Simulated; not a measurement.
The input, for the program:

```yaml
crystal:
  periodic: [false, false, false]
  atoms:
    - {symbol: H, position_ang: [0.000000, 0.000000, -1.136667]}
    - {symbol: H, position_ang: [0.000000, 0.000000, 0.037333]}
    - {symbol: O, position_ang: [0.000000, 0.000000, 1.099333]}
basis:
  gaussian: {orbitals: aug-cc-pVDZ}
magnetization: {spin_polarized: false, initial_magnetization: 2}
hamiltonian: {xc: pbe0}
correlation: {method: sc_nevpt2, electrons: all, active_space: {window: {electrons: 4, orbitals: 4}}}
```

```sh
$ dft run in.yaml --threads 1 --pin off --events-out ev --progress --plain --max-ram 2393MiB
```

Q: How does this run end?

A: Refused. The input was made wrong on purpose (active space on a functional), so the run isn't a sound calculation of what was asked.
```
Error: invalid value for `correlation.active_space`: it starts from restricted Hartree–Fock orbitals; set hamiltonian.xc: hf without magnetization.spin_polarized
```

Time and hardware: the run behind this (3 atoms in its input) lasted 0.03 s of wall time on one thread of Arm Neoverse V2. The host was shared with other jobs. The program was a development build.
